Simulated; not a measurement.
Relaxation of H3Si (intended: SMILES [SiH3]; bond Si1-H4 stretched by 0.5 A). Method: frozen-core CCSD(T)/def2-TZVP, unrestricted.

Input:
```yaml
crystal:
  periodic: [false, false, false]
  atoms:
    - { symbol: Si, position_ang: [0.0721, 0.0972, 0.2807] }
    - { symbol: H, position_ang: [-0.5362, 1.3777, -0.0346] }
    - { symbol: H, position_ang: [1.475, -0.0141, -0.0724] }
    - { symbol: H, position_ang: [-1.0108, -1.4609, -0.1737] }
basis:
  gaussian: { orbitals: def2-TZVP }
correlation:
  method: ccsd_t
scf:
  omitted_lower_state_checks: [cluster_reference, increment]
magnetization:
  spin_polarized: true
  initial_magnetization: 1
relax:
  f_tol: 0.004
  max_steps: 150
  escape_saddle: false
```

Output:

```
[...]
cycle   9  -3.66318737 eV  change    6.0e-6 eV  update   6.7e-6  0.02 s
cycle  10  -3.66318972 eV  change   -2.4e-6 eV  update   1.9e-6  0.02 s
perturbative tasks: 0 of 1456
perturbative tasks: 73 of 1456
perturbative tasks: 146 of 1456
perturbative tasks: 219 of 1456
perturbative tasks: 292 of 1456
perturbative tasks: 365 of 1456
perturbative tasks: 438 of 1456
perturbative tasks: 511 of 1456
perturbative tasks: 584 of 1456
perturbative tasks: 657 of 1456
perturbative tasks: 730 of 1456
perturbative tasks: 803 of 1456
perturbative tasks: 876 of 1456
perturbative tasks: 949 of 1456
perturbative tasks: 1022 of 1456
perturbative tasks: 1095 of 1456
perturbative tasks: 1168 of 1456
perturbative tasks: 1241 of 1456
perturbative tasks: 1314 of 1456
perturbative tasks: 1387 of 1456
perturbative correction -0.08710879 eV, -0.0032011891 hartree
the calculation of the forces begins
relax step   5: F+E_penalty+E_count = -7912.38023735 eV  Δ(F+E_penalty+E_count) = -5.282e-3 eV  max|allowed force component| = 2.758e-2 eV/Å  Δτ_max = 0.0327 Å  (28 SCF iters, accepted)
these checks for a lower state are left out or cut short: starts, cluster_reference, orbital_swaps, neighbouring_geometries, increment
integrals: 0.03 GiB planned
402 factors; integrals over basis functions are off by at most 4.1e-4 eV
mean field: 0.08 GiB planned
mean field evaluation 64: about -7908.6313 eV, gradient 2.2e-6 eV
mean field -7908.63126653 eV, -290.6368383821 hartree, gradient 2.5e-6 eV, S^2 0.754900; 0 other end points of the search recorded, 0 dependent functions left out
5 core orbitals not correlated
reference -7908.63126653 eV, -290.6368383821 hartree; 4, 3 occupied and 46, 47 virtual orbitals, 402 factors
densities: 0.18 GiB planned
second order -2.91537331 eV of doubles, -0.00000000 eV of singles
coupled cluster: 0.14 GiB planned
cycle   1  -3.45183805 eV  change   -5.4e-1 eV  update   5.5e-2  0.02 s
cycle   2  -3.65586232 eV  change   -2.0e-1 eV  update   2.1e-2  0.02 s
cycle   3  -3.66276225 eV  change   -6.9e-3 eV  update   6.1e-3  0.02 s
cycle   4  -3.66229001 eV  change    4.7e-4 eV  update   1.9e-3  0.02 s
cycle   5  -3.66195624 eV  change    3.3e-4 eV  update   7.6e-4  0.02 s
cycle   6  -3.66201960 eV  change   -6.3e-5 eV  update   2.6e-4  0.02 s
cycle   7  -3.66212409 eV  change   -1.0e-4 eV  update   7.5e-5  0.02 s
cycle   8  -3.66212006 eV  change    4.0e-6 eV  update   2.1e-5  0.02 s
cycle   9  -3.66211400 eV  change    6.1e-6 eV  update   6.6e-6  0.02 s
cycle  10  -3.66211630 eV  change   -2.3e-6 eV  update   1.9e-6  0.02 s
perturbative tasks: 0 of 1456
perturbative tasks: 73 of 1456
perturbative tasks: 146 of 1456
perturbative tasks: 219 of 1456
perturbative tasks: 292 of 1456
perturbative tasks: 365 of 1456
perturbative tasks: 438 of 1456
perturbative tasks: 511 of 1456
perturbative tasks: 584 of 1456
perturbative tasks: 657 of 1456
perturbative tasks: 730 of 1456
perturbative tasks: 803 of 1456
perturbative tasks: 876 of 1456
perturbative tasks: 949 of 1456
perturbative tasks: 1022 of 1456
perturbative tasks: 1095 of 1456
perturbative tasks: 1168 of 1456
perturbative tasks: 1241 of 1456
perturbative tasks: 1314 of 1456
perturbative tasks: 1387 of 1456
perturbative correction -0.08698992 eV, -0.0031968205 hartree
the calculation of the forces begins
relax step   6: F+E_penalty+E_count = -7912.38037275 eV  Δ(F+E_penalty+E_count) = -1.354e-4 eV  max|allowed force component| = 4.188e-3 eV/Å  Δτ_max = 0.0036 Å  (28 SCF iters, accepted)
these checks for a lower state are left out or cut short: starts, cluster_reference, orbital_swaps, neighbouring_geometries, increment
integrals: 0.03 GiB planned
402 factors; integrals over basis functions are off by at most 4.1e-4 eV
mean field: 0.08 GiB planned
mean field -7908.63122317 eV, -290.6368367887 hartree, gradient 6.7e-6 eV, S^2 0.754898; 0 other end points of the search recorded, 0 dependent functions left out
5 core orbitals not correlated
reference -7908.63122317 eV, -290.6368367887 hartree; 4, 3 occupied and 46, 47 virtual orbitals, 402 factors
densities: 0.18 GiB planned
second order -2.91537612 eV of doubles, -0.00000000 eV of singles
coupled cluster: 0.14 GiB planned
cycle   1  -3.45184748 eV  change   -5.4e-1 eV  update   5.5e-2  0.02 s
cycle   2  -3.65589396 eV  change   -2.0e-1 eV  update   2.1e-2  0.02 s
cycle   3  -3.66279642 eV  change   -6.9e-3 eV  update   6.1e-3  0.02 s
cycle   4  -3.66232428 eV  change    4.7e-4 eV  update   1.9e-3  0.02 s
cycle   5  -3.66199041 eV  change    3.3e-4 eV  update   7.6e-4  0.02 s
cycle   6  -3.66205356 eV  change   -6.3e-5 eV  update   2.6e-4  0.02 s
cycle   7  -3.66215810 eV  change   -1.0e-4 eV  update   7.5e-5  0.02 s
cycle   8  -3.66215405 eV  change    4.0e-6 eV  update   2.1e-5  0.02 s
cycle   9  -3.66214803 eV  change    6.0e-6 eV  update   6.6e-6  0.02 s
cycle  10  -3.66215043 eV  change   -2.4e-6 eV  update   1.9e-6  0.02 s
perturbative tasks: 0 of 1456
perturbative tasks: 73 of 1456
perturbative tasks: 146 of 1456
perturbative tasks: 219 of 1456
perturbative tasks: 292 of 1456
perturbative tasks: 365 of 1456
perturbative tasks: 438 of 1456
perturbative tasks: 511 of 1456
perturbative tasks: 584 of 1456
perturbative tasks: 657 of 1456
perturbative tasks: 730 of 1456
perturbative tasks: 803 of 1456
perturbative tasks: 876 of 1456
perturbative tasks: 949 of 1456
perturbative tasks: 1022 of 1456
perturbative tasks: 1095 of 1456
perturbative tasks: 1168 of 1456
perturbative tasks: 1241 of 1456
perturbative tasks: 1314 of 1456
perturbative tasks: 1387 of 1456
perturbative correction -0.08700044 eV, -0.0031972072 hartree
the calculation of the forces begins
relax step   7: F+E_penalty+E_count = -7912.38037404 eV  Δ(F+E_penalty+E_count) = -1.292e-6 eV  max|allowed force component| = 4.651e-4 eV/Å  Δτ_max = 0.0002 Å  (18 SCF iters, accepted)
these checks for a lower state are left out or cut short: cluster_reference, increment
integrals: 0.03 GiB planned
402 factors; integrals over basis functions are off by at most 4.1e-4 eV
mean field: 0.08 GiB planned
mean field -7908.63122317 eV, -290.6368367887 hartree, gradient 6.7e-6 eV, S^2 0.754898; 1 other end points of the search recorded, 0 dependent functions left out
5 core orbitals not correlated
reference -7908.63122317 eV, -290.6368367887 hartree; 4, 3 occupied and 46, 47 virtual orbitals, 402 factors
densities: 0.18 GiB planned
second order -2.91537612 eV of doubles, -0.00000000 eV of singles
coupled cluster: 0.14 GiB planned
cycle   1  -3.45184748 eV  change   -5.4e-1 eV  update   5.5e-2  0.02 s
cycle   2  -3.65589396 eV  change   -2.0e-1 eV  update   2.1e-2  0.02 s
cycle   3  -3.66279642 eV  change   -6.9e-3 eV  update   6.1e-3  0.02 s
cycle   4  -3.66232427 eV  change    4.7e-4 eV  update   1.9e-3  0.02 s
cycle   5  -3.66199043 eV  change    3.3e-4 eV  update   7.6e-4  0.02 s
cycle   6  -3.66205355 eV  change   -6.3e-5 eV  update   2.6e-4  0.02 s
cycle   7  -3.66215810 eV  change   -1.0e-4 eV  update   7.5e-5  0.02 s
cycle   8  -3.66215407 eV  change    4.0e-6 eV  update   2.1e-5  0.02 s
cycle   9  -3.66214804 eV  change    6.0e-6 eV  update   6.6e-6  0.02 s
cycle  10  -3.66215043 eV  change   -2.4e-6 eV  update   1.9e-6  0.02 s
perturbative tasks: 0 of 1456
perturbative tasks: 73 of 1456
perturbative tasks: 146 of 1456
perturbative tasks: 219 of 1456
perturbative tasks: 292 of 1456
perturbative tasks: 365 of 1456
perturbative tasks: 438 of 1456
perturbative tasks: 511 of 1456
perturbative tasks: 584 of 1456
perturbative tasks: 657 of 1456
perturbative tasks: 730 of 1456
perturbative tasks: 803 of 1456
perturbative tasks: 876 of 1456
perturbative tasks: 949 of 1456
perturbative tasks: 1022 of 1456
perturbative tasks: 1095 of 1456
perturbative tasks: 1168 of 1456
perturbative tasks: 1241 of 1456
perturbative tasks: 1314 of 1456
perturbative tasks: 1387 of 1456
perturbative correction -0.08700044 eV, -0.0031972072 hartree
the calculation of the forces begins
Total energy: -7912.38037404 eV, -290.7746155418 hartree
Atom 0 at    -0.002689    -0.013032     0.335145 Å, force     0.000327     0.000465    -0.000101 eV/Å
Atom 1 at    -0.603979     1.280061    -0.067130 Å, force     0.000065    -0.000213     0.000091 eV/Å
Atom 2 at     1.408846    -0.110425    -0.104795 Å, force    -0.000223    -0.000013     0.000099 eV/Å
Atom 3 at    -0.802077    -1.156704    -0.163220 Å, force    -0.000170    -0.000239    -0.000089 eV/Å
Dipole moment:    -0.000044    -0.000190     0.004660 e Å
Checks for a lower state left out: cluster_reference, increment
```

Vibrations at the relaxed geometry, end of the output:

```
perturbative tasks: 730 of 1456
perturbative tasks: 803 of 1456
perturbative tasks: 876 of 1456
perturbative tasks: 949 of 1456
perturbative tasks: 1022 of 1456
perturbative tasks: 1095 of 1456
perturbative tasks: 1168 of 1456
perturbative tasks: 1241 of 1456
perturbative tasks: 1314 of 1456
perturbative tasks: 1387 of 1456
perturbative correction -0.08701078 eV, -0.0031975871 hartree
the calculation of the forces begins
mean field evaluation 128: about -7908.6308 eV, gradient 1.7e-2 eV
Total energy: -7912.38037467 eV, -290.7746155651 hartree
Atom 0 at    -0.002690    -0.013032     0.335145 Å, force     0.000326     0.000474    -0.000098 eV/Å
Atom 1 at    -0.603980     1.280061    -0.067130 Å, force     0.000067    -0.000214     0.000092 eV/Å
Atom 2 at     1.408846    -0.110425    -0.104795 Å, force    -0.000222    -0.000015     0.000098 eV/Å
Atom 3 at    -0.802077    -1.156704    -0.163220 Å, force    -0.000171    -0.000246    -0.000092 eV/Å
Dipole moment:    -0.000044    -0.000190     0.004660 e Å
Vibrations: 773.13 940.41 940.44 2233.84 2268.22 2268.33 cm⁻¹, zero-point energy 0.584236 eV
Checks for a lower state left out: cluster_reference, increment
```

Outcome: the intended bonds are there; minimum. <S²> of the reference = 0.75. Bonds are judged by distance (1.2 times the sum of covalent radii, 1.32 for bridging hydrogen, 1.5 where pieces are held stiffly; atoms across a flat four-ring of two O, N, S or halogen bridges, and doubly bridged s-block atoms, are not joined).
